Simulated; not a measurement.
Born–Oppenheimer molecular dynamics of BFH4 (6 atoms, charge 0, multiplicity 1). It starts at the highest image of a converged band, a first-order saddle point between two minima.

Level of theory: RKS PBE/def2-SVP.

```json
{
 "ensemble": "NVE (velocity Verlet)",
 "time step": "0.5 fs",
 "steps asked": "200",
 "starting velocities drawn for": "300 K",
 "seed": "7170"
}
```

First frame:

```xyz
6
Properties=species:S:1:pos:R:3
B -0.293 0.130 -0.260
F 1.349 0.140 0.013
H -0.534 -0.558 -1.226
H -0.732 1.246 -0.101
H 0.651 -0.386 0.733
H -0.441 -0.572 0.841
```

Task: What does the run give?

Result: The run went to its last step.

- steps done: 200
- time covered: 100 fs
- mean temperature over the second half: 2428 K
- spread of the potential energy over the second half: 16.3 meV per atom
- mean potential energy of the second half above the start: -183.4 meV per atom

The conserved energy stayed within 0.17 meV per atom of its start (net change -0.086 meV per atom), so the integration is sound. The system heated up, since it started high on the potential surface and ran downhill. A run of 0.1 ps of so small a system gives no equilibrium averages. The orbitals stay closed-shell, which can raise the energy where a bond breaks towards radicals; this wasn't checked here.

Task: What happens to the structure?

Result: The step under study would form B1–H6, F2–H5 and break B1–F2, H5–H6. These pairs go: B1–H6 1.31 → 8.94 Å, F2–H5 1.13 → 9.33 Å, B1–F2 1.66 → 1.33 Å, H5–H6 1.11 → 0.77 Å. In the last frame they stand as before the step (other bonds may differ from the relaxed reactants and products). It ends as BFH2 + H2. Pairs count as bonded within 1.25 times the sum of covalent radii (0.12 Å more for H–H). The details hang on the random start.

Task: How do temperature and energy run in time?

Result: 
```csv
time (fs),T (K),potential energy less start (eV),conserved less start (meV/atom)
0.0,300,0.000,0.00
5.0,103,0.102,0.08
10.0,242,0.031,0.08
15.0,734,-0.224,0.10
20.0,1750,-0.749,0.05
25.0,2382,-1.077,-0.12
30.0,2045,-0.902,0.10
35.0,2764,-1.274,-0.08
40.0,2261,-1.013,0.07
45.0,2250,-1.008,0.02
50.0,2559,-1.168,-0.03
55.0,2381,-1.076,0.06
60.0,2442,-1.108,-0.05
65.0,2341,-1.055,0.02
70.0,2508,-1.142,0.01
75.0,2196,-0.980,0.10
80.0,2454,-1.114,-0.04
85.0,2689,-1.236,-0.16
90.0,2005,-0.881,0.16
95.0,2552,-1.164,0.03
100.0,2511,-1.144,-0.09
```

The run took 2.1 min on 1 CPU thread of a shared host.
